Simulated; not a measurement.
## What each rung costs, and what it gives

Saddle point of CH2ClF2 (charge -1), singlet ([CH₂ClF ([F][CH2][Cl]) + F]⁻ → [CH₂F₂ ([F][CH2][F]) + Cl]⁻; bonds formed: C2–F4; bonds broken: Cl1–C2), PBE0-D4/def2-TZVPD structure:

```
6
angstrom
Cl 0.0527 -2.1589 0.1040
C -0.0206 -0.0780 -0.0325
F -0.7098 0.0896 -1.1476
F 0.1970 1.9704 0.3010
H 1.0378 0.0841 -0.1061
H -0.5572 0.0928 0.8811
```

Barriers are electronic and count from the start structure reached by relaxing down the imaginary mode.

Basis: as named in each row; cores frozen in the correlated methods. B3LYP uses VWN-RPA correlation. Extrapolation: Hartree–Fock as exp(−7.88 √X), correlation as X^−2.97.

Times are rough, for one single point on 4 threads of a shared host (Oxide Virtual Turin-like).

The estimate by CCSD(T) at an estimated basis limit (MP2 extrapolated from triple and quadruple zeta, plus CCSD(T) − MP2 in triple zeta) is 8.19 kcal/mol.

```tsv
method	basis	time (s)	barrier (kcal/mol)	method less estimate
HF	STO-3G	under 1	8.26	0.07
PBE-D4	STO-3G	under 1	-19.89	-28.09
SPW92	def2-SVP	under 1	-0.15	-8.35
PBE-D4	def2-SVP	under 1	-1.31	-9.50
B3LYP-D4	6-31G	under 1	-5.00	-13.19
PBE0-D4	def2-SVP	under 1	2.72	-5.47
SPW92	def2-TZVPPD	under 1	5.37	-2.82
PBE-D4	def2-TZVPPD	1	4.82	-3.37
CCSD(T)	def2-SVP	1	7.91	-0.28
BLYP-D4	def2-TZVPPD	1	3.34	-4.85
wB97M-V	def2-SVP	2	3.49	-4.70
BHLYP-D4	def2-TZVPPD	2	7.20	-0.99
B3LYP-D4	def2-TZVPPD	2	5.51	-2.68
PBE0-D4	def2-TZVPPD	2	7.24	-0.95
r2SCAN-D4	def2-TZVPPD	2	3.49	-4.70
CAM-B3LYP-D4	def2-TZVPPD	2	7.59	-0.60
RPA on PBE	def2-TZVPPD	3	7.55	-0.64
r2SCAN0-D4	def2-TZVPPD	3	5.94	-2.25
PBE-QIDH	def2-TZVPPD	3	8.66	0.47
wB97X-V	def2-TZVPPD	3	8.46	0.27
B2PLYP	def2-TZVPPD	3	6.60	-1.59
wB97M-V	def2-TZVPPD	4	7.28	-0.91
B97M-V	def2-TZVPPD	5	4.01	-4.18
MP2	def2-QZVPPD	8	9.34	1.15
CCSD(T)	def2-TZVPPD	42	8.39	0.19
```

All methods are single points on the PBE0-D4 structures; a negative value means that the method puts the saddle structure below the start.

T1 diagnostic: at most 0.018.

Labels in which every atom is bracketed show which atoms are joined, not bond orders.
